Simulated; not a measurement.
Program: an electronic-structure code.

input.yaml

```yaml
crystal:
  periodic: [false, false, false]
  atoms:
    - { symbol: S, position_ang: [-1.98629, -0.121523, -0.639184] }
    - { symbol: Si, position_ang: [0.05381, 0.721721, -0.362641] }
    - { symbol: S, position_ang: [1.122007, -1.362483, 0.352582] }
    - { symbol: H, position_ang: [-2.601557, 1.011992, -1.132702] }
    - { symbol: H, position_ang: [0.89332, 0.976009, -1.564666] }
    - { symbol: H, position_ang: [0.286323, 1.608195, 0.813199] }
    - { symbol: H, position_ang: [2.030454, -0.943065, 1.300031] }
    - { symbol: H, position_ang: [0.201933, -1.890846, 1.233382] }
total_charge: 1
basis:
  gaussian: { orbitals: "6-31G" }
hamiltonian:
  xc: b3lyp
neb:
  order_check: false
  images: 7
  f_tol: 0.03
  max_iterations: 8
  initial_path: linear
  final_atoms:
    - { symbol: S, position_ang: [-1.78838794, 0.71906134, -0.28800507] }
    - { symbol: Si, position_ang: [0.80781879, 0.98180412, 0.059054] }
    - { symbol: S, position_ang: [0.90367358, -1.55735339, 0.74598119] }
    - { symbol: H, position_ang: [-2.04091364, 1.28580041, -1.51671034] }
    - { symbol: H, position_ang: [0.92126035, 0.45839448, -1.39784987] }
    - { symbol: H, position_ang: [-2.31074312, 1.74072783, 0.46971875] }
    - { symbol: H, position_ang: [1.91936705, -2.09632777, -0.01059549] }
```

Run as:

```bash
$ dft run input.yaml --threads 1 --pin off --max-ram 2048MiB --backend cpu --events-out ev --progress --plain --runs-dir out
```

**Question.** What does the program answer?

**Answer.** The program refused the input.

```
Error: invalid value for `neb.final_atoms`: lists 7 atoms but crystal.atoms has 8 — the final endpoint must contain the same atoms in the same order
```

Time and hardware: the B3LYP/6-31G path search behind this (8 atoms in its input) lasted 0.03 s of wall time on one thread of Arm Neoverse N1. The host was shared, so the time is rough. The program was a development build.
